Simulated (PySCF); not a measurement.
CH3O, SMILES C=[OH+], charge +1. Atoms are numbered in the order given.

```xyz
5

C     -0.0341    -0.6279     0.0000
O      0.1320     0.6149     0.0000
H      0.8862    -1.2280     0.0000
H     -1.0372    -1.0817     0.0000
H     -0.7009     1.1580     0.0000
```
Charge +1, spin multiplicity 1.

Geometry optimised at PBE-D3(BJ)/def2-TZVP. The isomer is the one that the SMILES or the coordinates give; other isomers of the formula were not compared.

Method: PBE0/def2-TZVPD run with PySCF.

Mulliken values depend strongly on the basis, most of all with diffuse functions as here. ESP charges are fitted to the potential on shells at 1.4 to 2.0 van der Waals radii. Atomic charges (e):

```tsv
atom	meta-Löwdin	ESP fit	Mulliken	IAO
C1	0.31	0.31	0.14	…
O2	-0.17	-0.20	-0.15	…
H3	0.22	0.22	0.30	…
H4	0.20	0.18	0.28	…
H5	0.43	0.48	0.43	…
```

Task: Fill in the missing entries. (The exact figures need the calculation; the answer reports its results.)

Result: 
- C1, IAO: 0.25
- O2, IAO: -0.21
- H3, IAO: 0.26
- H4, IAO: 0.24
- H5, IAO: 0.46
